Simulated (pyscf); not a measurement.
**Hydrogen abstraction: •H₂C–InH₂ + H₂ → H₃C–InH₂ + H•**

Gas phase, doublet surface, charge 0. Bonds broken: H2–H6. Bonds formed: C5–H6. Structures and frequencies: ωB97X-D3(BJ)/def2-SVP in PySCF.

Transition state (Å):

```xyz
8

In    -1.5883    -1.2169    -0.2772
H      0.0570     1.7760     0.8821
H     -0.8585    -2.6567     0.3389
H     -3.3039    -1.0240    -0.3456
C     -0.3304     0.3994    -0.9181
H     -0.1480     1.1632     0.1934
H      0.7127     0.1677    -1.1780
H     -0.7592     1.1429    -1.6055
```

One imaginary mode, 1471i cm⁻¹; descent along it reached the two sides named.

| bond | change | reactant side (Å) | saddle | product side |
|---|---|---|---|---|
| H2–H6 | breaks | 0.763 | 0.944 | 3.3 |
| C5–H6 | forms | 3.3 | 1.361 | 1.103 |

Electronic energies relative to the separated reactants (kcal/mol):

```
level                   barrier  reaction energy  reverse barrier
----------------------  -------  ---------------  ---------------
ωB97X-D3(BJ)/def2-TZVP     12.0             +1.8             10.3
PBE/def2-TZVP               6.0             +0.7              5.3
r²SCAN/def2-TZVP            9.2             +5.3              3.9
B3LYP-D3(BJ)/def2-TZVP      9.9             +5.0              4.8
PBE0-D3(BJ)/def2-TZVP       8.3             +0.6              7.7
M06-2X/def2-TZVP           13.9             +2.5             11.4
ωB97M-D3(BJ)/def2-TZVP     12.1             +1.8             10.3
HF/def2-TZVP               24.6             +4.2             20.4
```

With ωB97M-D3(BJ)/def2-TZVP energies and thermal terms (ideal gas, 1 atm, RRHO with modes under 100 cm⁻¹ raised to 100, one conformer, R ln 2 for chiral ones without a mode under 150 cm⁻¹), in kcal/mol:

```json
[
 {"T (K)": "298", "ΔH‡": "11.1", "ΔG‡": "18.5", "ΔH": "+3.2"},
 {"T (K)": "600", "ΔH‡": "10.4", "ΔG‡": "26.4", "ΔH": "+2.9"},
 {"T (K)": "900", "ΔH‡": "10.5", "ΔG‡": "34.4", "ΔH": "+3.0"},
 {"T (K)": "1200", "ΔH‡": "10.9", "ΔG‡": "42.3", "ΔH": "+3.4"}
]
```

This saddle turned up in a search for another step; its sides and bond changes are read from the two ends of the descent. •H₂C–InH₂ lies 31.4 kcal/mol over its isomer [H₃C–InH]• (electronic energy, ωB97M-D3(BJ)/def2-TZVP). One saddle was located; it need not be the lowest between these sides. The angle at the transferred H is 171°. Elements past Kr carry the def2 core potentials, without spin-orbit coupling.
